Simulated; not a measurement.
Input file:

```yaml
crystal:
  periodic: [false, false, false]
  atoms:
    - {symbol: Al, position_ang: [0.000015, -0.157113, 3.324905]}
    - {symbol: Ga, position_ang: [0.000054, -0.014501, 0.236196]}
    - {symbol: N, position_ang: [0.000020, -0.331839, -1.486257]}
    - {symbol: H, position_ang: [-0.000088, 0.503452, -2.074843]}
basis:
  gaussian: {orbitals: cc-pVDZ}
magnetization: {spin_polarized: false, initial_magnetization: 2}
correlation: {method: fic_mrcisd_q, electrons: outside_noble_gas, active_space: {window: {electrons: 4, orbitals: 4}}}
```

```sh
$ dft run in.yaml --threads 1 --pin off --events-out ev --progress --plain --max-ram 2393MiB
```

Log:

```
686 factors; integrals over basis functions are off by at most 9.2e-4 eV
mean field evaluation 1: about -60404.1399 eV, gradient 4.1e1 eV
mean field evaluation 2: about -60404.1475 eV, gradient 4.1e1 eV
mean field evaluation 4: about -60408.8701 eV, gradient 1.5e1 eV
mean field evaluation 8: about -60410.3600 eV, gradient 1.9e0 eV
mean field evaluation 16: about -60410.7691 eV, gradient 3.4e-3 eV
mean field evaluation 32: about -60411.0887 eV, gradient 2.6e-6 eV
mean field evaluation 64: about -60410.9635 eV, gradient 1.5e0 eV
mean field evaluation 96: about -60410.6568 eV, gradient 1.5e0 eV
mean field evaluation 128: about -60411.0327 eV, gradient 1.3e0 eV
mean field evaluation 160: about -60410.7890 eV, gradient 1.3e0 eV
...
contracted CI cycle   1: correlation 0.00000000 eV, 0.0000000000 hartree, residual 2.13e1 eV
contracted CI cycle   2: correlation -5.94090932 eV, -0.2183243906 hartree, residual 2.93e0 eV
contracted CI cycle   3: correlation -6.11687519 eV, -0.2247910172 hartree, residual 8.89e-1 eV
contracted CI cycle   4: correlation -6.13407244 eV, -0.2254230042 hartree, residual 3.02e-1 eV
contracted CI cycle   5: correlation -6.13638875 eV, -0.2255081272 hartree, residual 1.12e-1 eV
contracted CI cycle   6: correlation -6.13669092 eV, -0.2255192317 hartree, residual 4.07e-2 eV
contracted CI cycle   7: correlation -6.13673001 eV, -0.2255206683 hartree, residual 1.62e-2 eV
contracted CI cycle   8: correlation -6.13673608 eV, -0.2255208912 hartree, residual 6.26e-3 eV
contracted CI cycle   9: correlation -6.13673700 eV, -0.2255209250 hartree, residual 2.48e-3 eV
contracted CI cycle  10: correlation -6.13673714 eV, -0.2255209302 hartree, residual 9.11e-4 eV
state -60411.43822857 eV, -2220.0794065566 hartree; corrected -60418.34857405 eV, -2220.3333570689 hartree
state -60411.59478774 eV, -2220.0851599998 hartree; corrected -60418.38298852 eV, -2220.3346217773 hartree
2 active orbitals were swapped for others, from the solution at -60411.43792359 eV, -2220.0793953487 hartree to that at -60411.48138078 eV, -2220.0809923710 hartree; typed "places" are swapped only where nearly empty or full, and so, without "given_window_search", are "orbital_numbers", "shells" and a window whose orbitals a file names under [Active]
2 active orbitals were swapped for others, from the solution at -60411.48138078 eV, -2220.0809923710 hartree to that at -60411.59478061 eV, -2220.0851597379 hartree; typed "places" are swapped only where nearly empty or full, and so, without "given_window_search", are "orbital_numbers", "shells" and a window whose orbitals a file names under [Active]
Total energy: -60418.38298852 eV, -2220.3346217773 hartree
```

Ran on 1 thread of Arm Neoverse V2, shared host: 27 s wall, 0.15 GiB peak host memory.
